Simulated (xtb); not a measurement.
# GFN-FF run of C5H8 (SMILES C1=CCCC1)

What is the energy change on altering one bond length of C5H8 at GFN-FF? 

The results are computed with xtb 6.7.1 later snapshot.

9 further runs of the same task are left out: 9 set aside as unsound or not needed.

### 1 The system as given

C5H8: 13 atoms, total charge 0, spin state singlet. As SMILES, `C1=CCCC1`. The coordinates come from a GFN2-xTB relaxation. This is one conformer, not always the lowest.

Bond lengths: C1–C2 1.321 Å, C2–C3 1.500 Å, C3–C4 1.538 Å, C1–C5 1.500 Å, C4–C5 1.538 Å, C1–H6 1.076 Å, C2–H7 1.077 Å, C3–H8 1.091 Å, C3–H9 1.094 Å, C4–H10 1.089 Å, C4–H11 1.091 Å, C5–H12 1.091 Å, C5–H13 1.094 Å. Some angles: C1–C2–C3 112.0°, C2–C1–C5 112.0°, C2–C3–C4 103.4°, C3–C4–C5 105.3°, C1–C5–C4 103.4°, C1–C2–H7 126.4°, C3–C2–H7 121.5°, C2–C1–H6 126.5°, C5–C1–H6 121.5°, C2–C3–H8 112.2°.

### 2 Energy and forces at GFN-FF

Input file start.xyz:

```xyz
13
start
C     -0.77114000     1.08321000     0.24687000
C     -0.71346000     0.11449000     1.14288000
C      0.24480000    -0.96730000     0.74127000
C      0.55400000    -0.64217000    -0.72968000
C      0.13934000     0.82699000    -0.91764000
H     -1.36360000     1.97952000     0.31041000
H     -1.25067000     0.07268000     2.07487000
H     -0.18172000    -1.96356000     0.86587000
H      1.14402000    -0.91482000     1.36250000
H      1.60084000    -0.80928000    -0.97751000
H     -0.05038000    -1.27734000    -1.37848000
H     -0.35447000     1.00018000    -1.87481000
H      1.00242000     1.49740000    -0.86655000
```

Started as:

```console
$ xtb --gfnff --grad -- start.xyz > start.out
```

Standard output, cut to the lines that bear on the results:

```text
* xtb version 6.7.1
[...]
         ::                     SUMMARY                     ::
         :::::::::::::::::::::::::::::::::::::::::::::::::::::
         :: total energy              -2.097861817805 Eh    ::
         :: gradient norm              0.028913202649 Eh/a0 ::
         ::.................................................::
         :: bond energy               -2.242614222098 Eh    ::
         :: angle energy               0.004435321945 Eh    ::
         :: torsion energy             0.007077913629 Eh    ::
         :: repulsion energy           0.143504254867 Eh    ::
         :: electrostat energy        -0.004102050284 Eh    ::
         :: dispersion energy         -0.006253333830 Eh    ::
         :: HB energy                  0.000000000000 Eh    ::
         :: XB energy                  0.000000000000 Eh    ::
         :: bonded atm energy          0.000090297966 Eh    ::
         :: external energy            0.000000000000 Eh    ::
         :: add. restraining           0.000000000000 Eh    ::
         :: total charge               0.000000000000 e     ::
[...]
molecular dipole:
                 x           y           z       tot (Debye)
 q only:        0.046      -0.031      -0.037       0.169
           -------------------------------------------------
          | TOTAL ENERGY               -2.097861817805 Eh   |
          | GRADIENT NORM               0.028913202649 Eh/α |
           -------------------------------------------------
########################################################################
[WARNING] Runtime exception occurred
-1- gfnff_setup: Could not read topology file.
########################################################################
[...]
```

Standard error:

```text
normal termination of xtb
```

Run time: 0.013 s. Hardware: 1 thread of Arm Neoverse V2, shared host.

### 3 The distorted shape

Input file geom.xyz:

```xyz
13
start
C     -0.70716     1.23266     0.22818
C     -0.64948     0.26394     1.12419
C      0.30878    -0.81785     0.72258
C      0.61798    -0.49272    -0.74837
C      0.20332     0.97644    -0.93633
H     -1.29962     2.12897     0.29172
H     -1.18669     0.22213     2.05618
H     -0.18172    -1.96356     0.86587
H      1.20800    -0.76537     1.34381
H      1.66482    -0.65983    -0.99620
H      0.01360    -1.12789    -1.39717
H     -0.29049     1.14963    -1.89350
H      1.06640     1.64685    -0.88524
```

Started as:

```console
$ xtb geom.xyz --gfnff --grad > run.log 2> xtb.err
```

Standard output, cut to the lines that bear on the results:

```text
* xtb version 6.7.1
[...]
         ::                     SUMMARY                     ::
         :::::::::::::::::::::::::::::::::::::::::::::::::::::
         :: total energy              -2.085686965743 Eh    ::
         :: gradient norm              0.113336692057 Eh/a0 ::
         ::.................................................::
         :: bond energy               -2.223502098274 Eh    ::
         :: angle energy               0.004355858685 Eh    ::
         :: torsion energy             0.006850344745 Eh    ::
         :: repulsion energy           0.136828004944 Eh    ::
         :: electrostat energy        -0.004041470175 Eh    ::
         :: dispersion energy         -0.006260264627 Eh    ::
         :: HB energy                  0.000000000000 Eh    ::
         :: XB energy                  0.000000000000 Eh    ::
         :: bonded atm energy          0.000082658960 Eh    ::
         :: external energy            0.000000000000 Eh    ::
         :: add. restraining           0.000000000000 Eh    ::
         :: total charge               0.000000000000 e     ::
[...]
molecular dipole:
                 x           y           z       tot (Debye)
 q only:        0.047      -0.023      -0.040       0.167
           -------------------------------------------------
          | TOTAL ENERGY               -2.085686965743 Eh   |
          | GRADIENT NORM               0.113336692057 Eh/α |
           -------------------------------------------------
########################################################################
[WARNING] Runtime exception occurred
-1- gfnff_setup: Could not read topology file.
########################################################################
[...]
```

Standard error:

```text
normal termination of xtb
```

Run time: 0.013 s. Hardware: 1 thread of Arm Neoverse V2, shared host.

### 4 What came out

Level: GFN-FF.

```
                                                         quantity          value
                      first shape: steric energy (arbitrary zero)    -2.09786 Eh
                 first shape: dipole moment (from atomic charges)         0.17 D
                                   first shape: dispersion energy  -16.42 kJ/mol
                            first shape: largest force on an atom     0.805 eV/Å
                  distorted shape: steric energy (arbitrary zero)    -2.08569 Eh
             distorted shape: dipole moment (from atomic charges)         0.17 D
                               distorted shape: dispersion energy  -16.44 kJ/mol
                        distorted shape: largest force on an atom     4.149 eV/Å
energy change with the C3–H8 bond stretched from 1.091 to 1.255 Å       0.331 eV
```

What this shows: With the C3–H8 bond stretched from 1.091 to 1.255 Å the energy rises by 0.33 eV (32.0 kJ/mol). The first shape isn't relaxed at this level, so the change isn't measured from a minimum. The largest force (first shape) is 0.81 eV/Å: the shape isn't a stationary point for this species at this level.
